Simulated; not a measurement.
# Two structures, one formula

Two relaxed structures of C₃H₆N (charge +1), singlet (PBE0-D4/def2-TZVP; forces vanish, vibrations not checked).

A:

```
10
angstrom
C -0.9126 1.3649 -1.0459
C -0.2490 0.7226 -0.0155
N 0.0581 -0.5292 -0.2700
C 0.7289 -1.2844 0.6880
H -1.1248 0.8098 -1.9561
H -1.2262 2.4032 -0.9718
H -0.0059 1.2214 0.9235
H 0.1376 -2.2087 0.8306
H 0.9735 -0.7929 1.6314
H 1.6203 -1.7066 0.1859
```

B:

```
10
angstrom
C -0.9754 1.3150 -0.8959
C -0.4435 0.7630 0.3645
N 0.3855 -0.1685 0.4270
C 1.2096 -1.0945 0.4858
H -0.5675 0.8211 -1.7747
H -0.7545 2.3872 -0.9224
H -0.7751 1.1723 1.3218
H -2.0666 1.2245 -0.8780
H 2.2761 -0.8703 0.4892
H 0.8618 -2.1261 0.5362
```

Program: an electronic-structure code. Basis: def2-TZVPP. Cores are frozen in the correlated methods. B3LYP uses VWN-RPA correlation.

Which structure is lower at CCSD(T), and by how much? (Judge from chemistry; the value comes from the calculation.)

By the calculation: B, by 2.214 eV (electronic energy, against the other). By their contacts, A is C₃H₆N ([CH2][CH][N][CH3]), total charge +1 and B is C₃H₆N ([CH2][N][CH][CH3]), total charge +1.

All methods give the same order:

```
   method  E(B) − E(A) (eV)
   PBE-D4            -2.109
r2SCAN-D4            -2.119
  PBE0-D4            -2.169
 B3LYP-D4            -2.095
  wB97M-V            -2.151
       HF            -2.042
      MP2            -2.293
     CCSD            -2.257
  CCSD(T)            -2.214
```

T1 diagnostic: at most 0.018. The restricted Hartree–Fock reference is unstable towards an unrestricted one at one or more of these structures.

Labels in which every atom is bracketed show which atoms are joined, not bond orders.

For scale, one of the runs: CCSD(T)/def2-TZVPP, 208 basis functions, launched by `dft run in.yaml --threads 2 --pin off --events-out ev --progress --plain --max-ram 4352MiB`. The run took 81 s on 2 CPU threads of an Arm Neoverse V1 (shared host), with 2.9 GiB of host memory at its peak.
